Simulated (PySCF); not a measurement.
# BF (SMILES [B]F): CCSD(T)/STO-3G

What is the vertical singlet–triplet gap of BF at CCSD(T)/STO-3G? Input form: a Python script.

Program for the calculation: PySCF 2.14.0.

23 further runs of the same task are left out: 9 that didn't finish, 14 set aside as unsound or not needed.

**1. The system as given**

The species is BF (2 atoms), meant as a singlet with charge 0. As SMILES, `[B]F`. The coordinates come from a GFN2-xTB relaxation.

Bond lengths: B1–F2 1.244 Å.

**2. A single-point energy at CCSD(T)/STO-3G**

job.py reads:

```python
from pyscf import gto, cc

molecule = gto.M(
    atom='''
B      0.000000     0.000000     0.000000
F      0.000000     0.000000     2.351556
''',
    max_memory=1860,
    basis='sto-3g',
    charge=0,
    verbose=3,
    unit='bohr',
)

mf = molecule.RHF()
mf.conv_tol = 1e-10
mf.kernel()
if not mf.converged:
    mf = mf.newton().run(mf.mo_coeff, mf.mo_occ)

mycc = cc.CCSD(mf, frozen=2)
mycc.kernel()
e_t = mycc.ccsd_t()
etot = mycc.e_tot + e_t
print('Final energy', etot)
```

The run is started by

```sh
$ OMP_NUM_THREADS=1 python job.py
```

The program printed:

```text
converged SCF energy = -122.356631292459
E(CCSD) = -122.433828197705  E_corr = -0.07719690524578088
CCSD(T) correction = -0.00660262831515027
Final energy -122.44043082602012
```

It took 0.56 s on 1 thread of Arm Neoverse V2, shared host; peak memory 0.12 GiB.

**3. The triplet, same level**

input.xyz reads:

```xyz
2
BF
B      0.000000     0.000000     0.000000
F      0.000000     0.000000     1.244390
```

input.py reads:

```python
from pyscf import gto, scf, cc

mol = gto.M(
    atom='input.xyz',
    spin=2,
    verbose=4,
    max_memory=1860,
    basis='sto-3g',
)

calc0 = scf.UHF(mol)
calc0.conv_tol = 1e-10
calc0.kernel()
if not calc0.converged:
    calc0 = calc0.newton().run(calc0.mo_coeff, calc0.mo_occ)

mycc = cc.CCSD(calc0, frozen=2)
mycc.kernel()
e_t = mycc.ccsd_t()
energy = mycc.e_tot + e_t
print('E = %.10f Eh' % energy)
```

The run is started by

```sh
$ OMP_NUM_THREADS=1 python input.py
```

The program printed:

```text
PySCF version 2.14.0

[INPUT] num. atoms = 2
[INPUT] num. electrons = 14
[INPUT] charge = 0
[INPUT] spin (= nelec alpha-beta = 2S) = 2
[INPUT] symmetry False subgroup None
[INPUT] Mole.unit = angstrom
[INPUT] Symbol           X                Y                Z      unit          X                Y                Z       unit  Magmom
[INPUT]  1 B      0.000000000000   0.000000000000   0.000000000000 AA    0.000000000000   0.000000000000   0.000000000000 Bohr   0.0
[INPUT]  2 F      0.000000000000   0.000000000000   1.244390000000 AA    0.000000000000   0.000000000000   2.351556292148 Bohr   0.0

nuclear repulsion = 19.1362631421017
number of shells = 6
number of NR pGTOs = 30
number of NR cGTOs = 10
basis = sto-3g
ecp = {}

******** <class 'pyscf.scf.uhf.UHF'> ********
method = UHF
initial guess = minao
damping factor = 0
level_shift factor = 0
DIIS = <class 'pyscf.scf.diis.CDIIS'>
diis_start_cycle = 1
diis_space = 8
diis_damp = 0
SCF conv_tol = 1e-10
SCF conv_tol_grad = None
SCF max_cycles = 50
direct_scf = True
direct_scf_tol = 1e-13
number electrons alpha = 8  beta = 6
Set gradient conv threshold to 1e-05
init E= -122.385947726256

[... the frontier-level lines of each cycle are left out ...]


[... 42 lines left out ...]
converged SCF energy = -122.262007166505  <S^2> = 2.010081  2S+1 = 3.0067131
[... 1 line left out ...]
******** <class 'pyscf.cc.uccsd.UCCSD'> ********
CC2 = 0
CCSD nocc = (np.int64(6), np.int64(4)), nmo = (8, 8)
frozen orbitals 2
max_cycle = 50
direct = 0
conv_tol = 1e-07
conv_tol_normt = 1e-06
diis_space = 6
diis_start_cycle = 0
diis_start_energy_diff = 1e+09
Init t2, MP2 energy = -0.0375583295595293
Init E_corr(UCCSD) = -0.0375583295597091
cycle = 1  E_corr(UCCSD) = -0.0397920065355774  dE = -0.00223367698  norm(t1,t2) = 0.0643633
cycle = 2  E_corr(UCCSD) = -0.0435155107984407  dE = -0.00372350426  norm(t1,t2) = 0.0213801
cycle = 3  E_corr(UCCSD) = -0.0445417468441065  dE = -0.00102623605  norm(t1,t2) = 0.0132108
cycle = 4  E_corr(UCCSD) = -0.0454632763839972  dE = -0.00092152954  norm(t1,t2) = 0.00546974
cycle = 5  E_corr(UCCSD) = -0.0455356030492276  dE = -7.23266652e-05  norm(t1,t2) = 0.00261021
cycle = 6  E_corr(UCCSD) = -0.045581196267049  dE = -4.55932178e-05  norm(t1,t2) = 0.000912091
cycle = 7  E_corr(UCCSD) = -0.04559227053873  dE = -1.10742717e-05  norm(t1,t2) = 0.000321579
cycle = 8  E_corr(UCCSD) = -0.0455906357722732  dE = 1.63476646e-06  norm(t1,t2) = 9.56183e-05
cycle = 9  E_corr(UCCSD) = -0.0455902307404892  dE = 4.05031784e-07  norm(t1,t2) = 3.94756e-05
cycle = 10  E_corr(UCCSD) = -0.0455904415029623  dE = -2.10762473e-07  norm(t1,t2) = 7.65642e-06
cycle = 11  E_corr(UCCSD) = -0.0455904572924175  dE = -1.57894552e-08  norm(t1,t2) = 2.21346e-06
cycle = 12  E_corr(UCCSD) = -0.0455903654497095  dE = 9.18427079e-08  norm(t1,t2) = 9.4079e-07
UCCSD converged
E(UCCSD) = -122.3075975319544  E_corr = -0.04559036544970955
UCCSD(T) correction = -0.00375441964435408
E = -122.3113519516 Eh
```

Wall time 0.5 s (1 thread of Arm Neoverse V2, shared host); peak memory 0.1 GiB.

**4. Outcome**

Level: CCSD(T)/STO-3G, 2 core orbitals frozen.

```
                                                           quantity          value
                                              singlet: total energy  -122.44043 Eh
                      singlet: dipole moment (Hartree–Fock density)         1.17 D
                       singlet: HOMO energy (Hartree–Fock orbitals)       -7.57 eV
                       singlet: LUMO energy (Hartree–Fock orbitals)        9.06 eV
                     singlet: HOMO–LUMO gap (Hartree–Fock orbitals)       16.64 eV
               singlet: correlation energy (2 core orbitals frozen)      -83.8 mEh
                                            singlet: (T) correction      -6.60 mEh
                                             singlet: T1 diagnostic          0.021
                                              triplet: total energy  -122.31135 Eh
                      triplet: dipole moment (Hartree–Fock density)         0.66 D
triplet: HOMO energy (Hartree–Fock orbitals) (highest over α and β)       -4.58 eV
 triplet: LUMO energy (Hartree–Fock orbitals) (lowest over α and β)        6.81 eV
               triplet: correlation energy (2 core orbitals frozen)      -49.3 mEh
                                            triplet: (T) correction      -3.75 mEh
                         triplet: ⟨S²⟩ of the reference determinant          2.010
                                             triplet: T1 diagnostic          0.020
                   vertical energy of the triplet above the singlet       3.512 eV
```

At this shape the triplet lies 3.51 eV (81 kcal/mol) above the singlet. In a minimal basis such a difference can be off by several eV, whatever the method. The T1 diagnostic (singlet) of 0.021 is above the customary mark for such species, so a single reference may not serve. The triples (singlet) make up 7.9 % of the correlation energy. The triples (triplet) make up 7.6 % of the correlation energy.
